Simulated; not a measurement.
Program: an electronic-structure code.

input.yaml

```yaml
crystal:
  periodic: [false, false, false]
  atoms:
    - { symbol: Si, position_ang: [-0.1752, -0.8697, 0.1949] }
    - { symbol: F, position_ang: [1.6728, -0.6597, -0.5491] }
    - { symbol: H, position_ang: [-0.211, -2.0181, -0.6961] }
    - { symbol: H, position_ang: [-1.111, -1.2875, 1.264] }
    - { symbol: Si, position_ang: [-0.6824, 1.2768, -0.467] }
    - { symbol: H, position_ang: [1.7633, -0.8229, 0.6457] }
    - { symbol: H, position_ang: [1.2166, -0.9428, 1.4495] }
    - { symbol: H, position_ang: [-0.1943, 2.2806, 0.4847] }
    - { symbol: H, position_ang: [-0.1398, 1.6251, -1.7796] }
    - { symbol: H, position_ang: [-2.139, 1.4181, -0.5469] }
basis:
  gaussian: { orbitals: def2-TZVP }
hamiltonian:
  xc: hf
neb:
  order_check: false
  images: 7
  f_tol: 0.03
  max_iterations: 60
  final_atoms:
    - { symbol: Si, position_ang: [-0.1752, -0.8697, 0.1949] }
    - { symbol: F, position_ang: [1.6728, -0.6597, -0.5491] }
    - { symbol: H, position_ang: [-0.211, -2.0181, -0.6961] }
    - { symbol: H, position_ang: [-1.111, -1.2875, 1.264] }
    - { symbol: Si, position_ang: [-0.6824, 1.2768, -0.467] }
    - { symbol: H, position_ang: [1.7633, -0.8229, 0.6457] }
    - { symbol: H, position_ang: [1.2166, -0.9428, 1.4495] }
    - { symbol: H, position_ang: [-0.1943, 2.2806, 0.4847] }
    - { symbol: H, position_ang: [-0.1398, 1.6251, -1.7796] }
    - { symbol: H, position_ang: [-2.139, 1.4181, -0.5469] }
  initial_path:
    images:
      - { positions_ang: [[-0.1752, -0.8697, 0.1949], [1.6728, -0.6597, -0.5491], [-0.211, -2.0181, -0.6961], [-1.111, -1.2875, 1.264], [-0.6824, 1.2768, -0.467], [1.7633, -0.8229, 0.6457], [1.2166, -0.9428, 1.4495], [-0.1943, 2.2806, 0.4847], [-0.1398, 1.6251, -1.7796], [-2.139, 1.4181, -0.5469]] }
      - { positions_ang: [[-0.1752, -0.8697, 0.1949], [1.6728, -0.6597, -0.5491], [-0.211, -2.0181, -0.6961], [-1.111, -1.2875, 1.264], [-0.6824, 1.2768, -0.467], [1.7633, -0.8229, 0.6457], [1.2166, -0.9428, 1.4495], [-0.1943, 2.2806, 0.4847], [-0.1398, 1.6251, -1.7796], [-2.139, 1.4181, -0.5469]] }
      - { positions_ang: [[-0.1752, -0.8697, 0.1949], [1.6728, -0.6597, -0.5491], [-0.211, -2.0181, -0.6961], [-1.111, -1.2875, 1.264], [-0.6824, 1.2768, -0.467], [1.7633, -0.8229, 0.6457], [1.2166, -0.9428, 1.4495], [-0.1943, 2.2806, 0.4847], [-0.1398, 1.6251, -1.7796], [-2.139, 1.4181, -0.5469]] }
      - { positions_ang: [[-0.1752, -0.8697, 0.1949], [1.6728, -0.6597, -0.5491], [-0.211, -2.0181, -0.6961], [-1.111, -1.2875, 1.264], [-0.6824, 1.2768, -0.467], [1.7633, -0.8229, 0.6457], [1.2166, -0.9428, 1.4495], [-0.1943, 2.2806, 0.4847], [-0.1398, 1.6251, -1.7796], [-2.139, 1.4181, -0.5469]] }
      - { positions_ang: [[-0.1752, -0.8697, 0.1949], [1.6728, -0.6597, -0.5491], [-0.211, -2.0181, -0.6961], [-1.111, -1.2875, 1.264], [-0.6824, 1.2768, -0.467], [1.7633, -0.8229, 0.6457], [1.2166, -0.9428, 1.4495], [-0.1943, 2.2806, 0.4847], [-0.1398, 1.6251, -1.7796], [-2.139, 1.4181, -0.5469]] }
      - { positions_ang: [[-0.1752, -0.8697, 0.1949], [1.6728, -0.6597, -0.5491], [-0.211, -2.0181, -0.6961], [-1.111, -1.2875, 1.264], [-0.6824, 1.2768, -0.467], [1.7633, -0.8229, 0.6457], [1.2166, -0.9428, 1.4495], [-0.1943, 2.2806, 0.4847], [-0.1398, 1.6251, -1.7796], [-2.139, 1.4181, -0.5469]] }
      - { positions_ang: [[-0.1752, -0.8697, 0.1949], [1.6728, -0.6597, -0.5491], [-0.211, -2.0181, -0.6961], [-1.111, -1.2875, 1.264], [-0.6824, 1.2768, -0.467], [1.7633, -0.8229, 0.6457], [1.2166, -0.9428, 1.4495], [-0.1943, 2.2806, 0.4847], [-0.1398, 1.6251, -1.7796], [-2.139, 1.4181, -0.5469]] }
      - { positions_ang: [[-0.1752, -0.8697, 0.1949], [1.6728, -0.6597, -0.5491], [-0.211, -2.0181, -0.6961], [-1.111, -1.2875, 1.264], [-0.6824, 1.2768, -0.467], [1.7633, -0.8229, 0.6457], [1.2166, -0.9428, 1.4495], [-0.1943, 2.2806, 0.4847], [-0.1398, 1.6251, -1.7796], [-2.139, 1.4181, -0.5469]] }
      - { positions_ang: [[-0.1752, -0.8697, 0.1949], [1.6728, -0.6597, -0.5491], [-0.211, -2.0181, -0.6961], [-1.111, -1.2875, 1.264], [-0.6824, 1.2768, -0.467], [1.7633, -0.8229, 0.6457], [1.2166, -0.9428, 1.4495], [-0.1943, 2.2806, 0.4847], [-0.1398, 1.6251, -1.7796], [-2.139, 1.4181, -0.5469]] }
```

Command:

```bash
$ dft run input.yaml --threads 4 --pin off --max-ram 5120MiB --backend cpu --events-out ev --progress --plain --runs-dir out
```

Problem. What happens?

Solution. The input was rejected before any iteration.

```
Error: invalid value for `neb.final_atoms`: is identical to crystal.atoms — the two endpoints must differ for a path to exist
```
